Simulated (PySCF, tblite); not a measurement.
# C3H7Cl: changes of charge, part 3 of 3

tblite 0.8.0 and PySCF 2.14.0. Atoms count from 0. Earlier steps stand in the parts before.

## Step 21: Single point (C₃H₇Cl): B3LYP-D3(BJ)/ma-def2-TZVP

Geometry: PBE0-D3(BJ)/def2-SVP, that of another charge or spin state.

The job: settings as JSON, then the geometry in Å.

```
{"job": {"kind": "sp", "xc": "B3LYP", "basis": "ma-def2-TZVP", "d3": "d3bj", "grid": 2}, "charge": 0, "multiplicity": 1}
C     -1.257406     0.402852    -0.066107
C     -0.128582    -0.571077    -0.139227
C      1.249918    -0.070334     0.143160
Cl     1.472048     1.639636     0.268662
H     -1.293061     0.911515     0.922534
H     -2.223241    -0.086607    -0.241654
H     -1.134559     1.235095    -0.789338
H     -0.096714    -1.062930    -1.149784
H     -0.312918    -1.477331     0.484237
H      1.646374    -0.462800     1.124996
H      2.053413    -0.457699    -0.528208
```

Output:

```text
coarse grid: 9224 points
cycle   1  E = -578.7868669793  dE =  2.063e-01  |g| = 3.516e-01  |ddm| = 2.175e+00
cycle   2  E = -578.7760957408  dE =  1.077e-02  |g| = 4.150e-01  |ddm| = 6.564e-01
cycle   3  E = -578.8199929844  dE = -4.390e-02  |g| = 4.022e-02  |ddm| = 3.335e-01
cycle   4  E = -578.8202982604  dE = -3.053e-04  |g| = 2.080e-02  |ddm| = 6.492e-02
cycle   5  E = -578.8203883208  dE = -9.006e-05  |g| = 5.560e-03  |ddm| = 2.384e-02
cycle   6  E = -578.8203946842  dE = -6.363e-06  |g| = 1.894e-03  |ddm| = 5.262e-03
final grid: 82976 points
cycle   7  E = -578.8135847211  dE = -4.079e-05  |g| = 4.996e-03  |ddm| = 5.823e-02
cycle   8  E = -578.8135814868  dE =  3.234e-06  |g| = 6.016e-03  |ddm| = 7.570e-03
cycle   9  E = -578.8135901952  dE = -8.708e-06  |g| = 4.840e-04  |ddm| = 4.364e-03
cycle  10  E = -578.8135902414  dE = -4.617e-08  |g| = 2.086e-04  |ddm| = 5.478e-04
cycle  11  E = -578.8135902512  dE = -9.830e-09  |g| = 5.703e-05  |ddm| = 1.975e-04
converged SCF energy = -578.8135902512
```

Wall time 5.8 s (1 thread of Arm Neoverse V1, shared host); peak memory 0.62 GiB.

## Step 22: Single point (C₃H₇Cl+ (doublet), CCC[Cl+]): B3LYP-D3(BJ)/ma-def2-TZVP

Geometry: PBE0-D3(BJ)/def2-SVP.

Settings changed since step 21:

```diff
@@ -1,2 +1,2 @@
-{"job": {"kind": "sp", "xc": "B3LYP", "basis": "ma-def2-TZVP", "d3": "d3bj", "grid": 2}, "charge": 0, "multiplicity": 1}
+{"job": {"kind": "sp", "xc": "B3LYP", "basis": "ma-def2-TZVP", "d3": "d3bj", "grid": 2}, "charge": 1, "multiplicity": 2}
 C     -1.257406     0.402852    -0.066107
```

Output:

```text
final grid: 82976 points
cycle   1  E = -578.3422256990  dE =  6.195e-02  |g| = 3.938e-01  |ddm| = 7.513e-01
cycle   2  E = -578.1843252520  dE =  1.579e-01  |g| = 6.515e-01  |ddm| = 1.216e+00
cycle   3  E = -578.4374550473  dE = -2.531e-01  |g| = 9.365e-02  |ddm| = 8.173e-01
cycle   4  E = -578.4407560173  dE = -3.301e-03  |g| = 5.654e-02  |ddm| = 1.187e-01
cycle   5  E = -578.4425149223  dE = -1.759e-03  |g| = 1.074e-02  |ddm| = 5.363e-02
cycle   6  E = -578.4425734442  dE = -5.852e-05  |g| = 3.622e-03  |ddm| = 9.719e-03
cycle   7  E = -578.4425789198  dE = -5.476e-06  |g| = 2.547e-03  |ddm| = 4.583e-03
cycle   8  E = -578.4425832967  dE = -4.377e-06  |g| = 4.950e-04  |ddm| = 3.684e-03
cycle   9  E = -578.4425835329  dE = -2.362e-07  |g| = 1.356e-04  |ddm| = 9.463e-04
cycle  10  E = -578.4425835947  dE = -6.181e-08  |g| = 9.189e-05  |ddm| = 5.217e-04
cycle  11  E = -578.4425836326  dE = -3.794e-08  |g| = 5.220e-05  |ddm| = 4.597e-04
cycle  12  E = -578.4425836542  dE = -2.150e-08  |g| = 2.729e-05  |ddm| = 4.437e-04
cycle  13  E = -578.4425836605  dE = -6.346e-09  |g| = 1.820e-05  |ddm| = 2.822e-04
converged SCF energy = -578.4425836605
```

Run time: 16 s. Hardware: 1 thread of Arm Neoverse V1, shared host; peak memory 0.63 GiB.

## Step 23: Single point (C3H7Cl): B3LYP-D3(BJ)/ma-def2-TZVP in N,N-dimethylformamide

Geometry: PBE0-D3(BJ)/def2-SVP.

The job: settings as JSON, then the geometry in Å.

```
{"job": {"kind": "sp", "xc": "B3LYP", "basis": "ma-def2-TZVP", "d3": "d3bj", "grid": 2, "solvent": "N,N-dimethylformamide"}, "charge": 0, "multiplicity": 1}
C     -1.266420     0.296365     0.026632
C     -0.057488    -0.576622    -0.263251
C      1.254435    -0.005494     0.233598
Cl     1.668946     1.541708    -0.574632
H     -1.399396     0.448732     1.109746
H     -2.188358    -0.158568    -0.364189
H     -1.150624     1.286293    -0.438825
H      0.027331    -0.764944    -1.346252
H     -0.178326    -1.565370     0.214002
H      1.220586     0.205190     1.312549
H      2.090359    -0.690867     0.039219
```

Output:

```text
final grid: 82976 points
cycle   1  E = -578.8356887652  dE = -5.754e-04  |g| = 1.923e-02  |ddm| = 1.923e-01
cycle   2  E = -578.8356549239  dE =  3.384e-05  |g| = 2.453e-02  |ddm| = 4.240e-02
cycle   3  E = -578.8357969615  dE = -1.420e-04  |g| = 2.827e-03  |ddm| = 1.891e-02
cycle   4  E = -578.8357987634  dE = -1.802e-06  |g| = 8.606e-04  |ddm| = 3.020e-03
cycle   5  E = -578.8357989376  dE = -1.742e-07  |g| = 2.256e-04  |ddm| = 1.237e-03
cycle   6  E = -578.8357989487  dE = -1.109e-08  |g| = 4.873e-05  |ddm| = 3.634e-04
cycle   7  E = -578.8357989493  dE = -5.900e-10  |g| = 1.040e-05  |ddm| = 5.939e-05
converged SCF energy = -578.8357989493
```

It took 6.3 s on 1 thread of Arm Neoverse V1, shared host; peak memory 0.65 GiB.

## Step 24: Single point (C₃H₇Cl+ (doublet), CCC[Cl+]): B3LYP-D3(BJ)/ma-def2-TZVP in N,N-dimethylformamide

Geometry: PBE0-D3(BJ)/def2-SVP.

The job: settings as JSON, then the geometry in Å.

```
{"job": {"kind": "sp", "xc": "B3LYP", "basis": "ma-def2-TZVP", "d3": "d3bj", "grid": 2, "solvent": "N,N-dimethylformamide"}, "charge": 1, "multiplicity": 2}
C     -1.257406     0.402852    -0.066107
C     -0.128582    -0.571077    -0.139227
C      1.249918    -0.070334     0.143160
Cl     1.472048     1.639636     0.268662
H     -1.293061     0.911515     0.922534
H     -2.223241    -0.086607    -0.241654
H     -1.134559     1.235095    -0.789338
H     -0.096714    -1.062930    -1.149784
H     -0.312918    -1.477331     0.484237
H      1.646374    -0.462800     1.124996
H      2.053413    -0.457699    -0.528208
```

Output:

```text
final grid: 82976 points
cycle   1  E = -578.5369258690  dE = -7.981e-04  |g| = 3.183e-02  |ddm| = 1.771e-01
cycle   2  E = -578.5358906642  dE =  1.035e-03  |g| = 5.541e-02  |ddm| = 6.259e-02
cycle   3  E = -578.5374932975  dE = -1.603e-03  |g| = 4.811e-03  |ddm| = 4.108e-02
cycle   4  E = -578.5375031772  dE = -9.880e-06  |g| = 2.336e-03  |ddm| = 6.531e-03
cycle   5  E = -578.5375063366  dE = -3.159e-06  |g| = 7.070e-04  |ddm| = 2.372e-03
cycle   6  E = -578.5375067598  dE = -4.232e-07  |g| = 3.269e-04  |ddm| = 9.512e-04
cycle   7  E = -578.5375068416  dE = -8.182e-08  |g| = 8.570e-05  |ddm| = 4.447e-04
cycle   8  E = -578.5375068554  dE = -1.383e-08  |g| = 3.840e-05  |ddm| = 2.338e-04
cycle   9  E = -578.5375068602  dE = -4.817e-09  |g| = 2.271e-05  |ddm| = 1.346e-04
converged SCF energy = -578.5375068602
```

It took 12 s on 1 thread of Arm Neoverse V1, shared host; peak memory 0.65 GiB.

## Step 25: Changes of charge: B3LYP-D3(BJ)/ma-def2-TZVP

This step combines the energies above: geometries from PBE0-D3(BJ)/def2-SVP, zero-point and thermal terms from PBE0-D3(BJ)/def2-SVP.

The job: settings as JSON, then the geometry in Å.

```
{"job": {"kind": "rx", "dirs": [1], "geom": {"xc": "PBE0", "basis": "def2-SVP", "d3": "d3bj", "grid": 1}, "hess": 1, "level": {"xc": "B3LYP", "basis": "ma-def2-TZVP", "d3": "d3bj", "grid": 2, "solvents": ["N,N-dimethylformamide"]}}, "charge": 0, "multiplicity": 1}
C     -1.266420     0.296365     0.026632
C     -0.057488    -0.576622    -0.263251
C      1.254435    -0.005494     0.233598
Cl     1.668946     1.541708    -0.574632
H     -1.399396     0.448732     1.109746
H     -2.188358    -0.158568    -0.364189
H     -1.150624     1.286293    -0.438825
H      0.027331    -0.764944    -1.346252
H     -0.178326    -1.565370     0.214002
H      1.220586     0.205190     1.312549
H      2.090359    -0.690867     0.039219
```

Output (the driver's rows laid out field by field):

```text
ionisation and electron attachment, B3LYP-D3(BJ)/ma-def2-TZVP // PBE0-D3(BJ)/def2-SVP

row 1
  change                  oxidation
  charge                  1
  multiplicity            2
  vertical_ev             10.766
  vertical_s2             0.753
  formula                 C3H7Cl
  smiles                  CCC[Cl+]
  kept                    yes
  pieces                  1
  point_group             C1
  adiabatic_electronic_ev 10.5856
  adiabatic_ev            10.3747
  free_energy_ev          10.3387
  s2                      0.753
  bonds_moved             2 3 1.794 1.729; 2 9 1.1 1.129; 0 1 1.519 1.493; 1 7 1.103 1.124
  spin_on                 3 Cl 0.473; 9 H 0.101; 1 C 0.08
  charge_moved            3 Cl 0.475; 9 H 0.111; 10 H 0.088; 7 H 0.088
  vertical_back_ev        10.0956
  relaxation_parent_ev    0.49
  relaxation_ion_ev       0.1804
  reorganisation_ev       0.6704
  solution                solvent N,N-dimethylformamide, absolute_potential_v 7.87, solvation_parent_kj -11.03, solvation_ion_kj -249.22
```

Wall time 1.9 min (1 thread of Arm Neoverse V1, shared host); peak memory 0.65 GiB.

Energy taken up on oxidation, or given off on reduction (eV; adiabatic with zero-point energy):

```
                    change   product  vertical  adiabatic  free energy  reorganisation  ⟨S²⟩
oxidation (multiplicity 2)  CCC[Cl+]     10.77      10.37        10.34            0.67  0.75
```

On oxidation to multiplicity 2 charge changes most on Cl3 (+0.47 e), H9 (+0.11 e), H10 (+0.09 e); the spin sits on Cl3 (0.47), H9 (0.10), C1 (0.08); the bond C2–Cl3 goes from 1.794 to 1.729 Å; the absolute potential is 7.87 V in N,N-dimethylformamide.

## Step 26: Summary of results

The summary covers parts 1 to 3.

| quantity | value |
| --- | --- |
| strongest single infrared mode (GFN2-xTB) | 3045 cm⁻¹, 39 km/mol |
| zero-point energy (GFN2-xTB) | 58.6 kcal/mol |
| point group | C1 |
| rotational constants (main isotopes) | 11.83, 3.34, 2.86 GHz |
| surface potential, least and greatest | -0.76 V and 1.01 V |
| ionisation energy (wB97X-D3(BJ)/ma-def2-TZVP) | vertical 11.01 eV, adiabatic 10.77 eV |
| ionisation energy (B3LYP-D3(BJ)/ma-def2-TZVP) | vertical 10.77 eV, adiabatic 10.37 eV |

No mode is imaginary among the 27: a minimum at this level. The strongest single mode, at 3045 cm⁻¹, moves mainly H5. GFN2-xTB is a fitted tight-binding method: band positions and strengths are rough. Its intensities can rank the bands wrongly. The optimisation took 3 steps and gained 0.026 eV; among the close pairs (by a distance rule), C0–H4 changed most, from 1.088 to 1.102 Å (PBE0/def2-SVP). At wB97X-D3(BJ)/ma-def2-TZVP, relaxation with the zero-point term after oxidation moves the energy taken up from 11.01 eV (vertical) to 10.77 eV (adiabatic, with zero-point energy).
